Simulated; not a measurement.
Rock-salt NaBr: surface energy of the (100) face (lowest termination tried) by level of theory

No measured value is used here.

```tsv
level (code)	value (J/m²)
PBE	0.12
PBEsol	(withheld)
r²SCAN	0.17
```

**Question.** Some entries are withheld; supply them.

**Answer.** 
- PBEsol, value (J/m²): 0.14

Computed faces are unreconstructed. Each level is taken at its own relaxed cell. The program's density-functional and Hartree–Fock values are scalar-relativistic unless marked +SOC, with PAW data made under PBE.
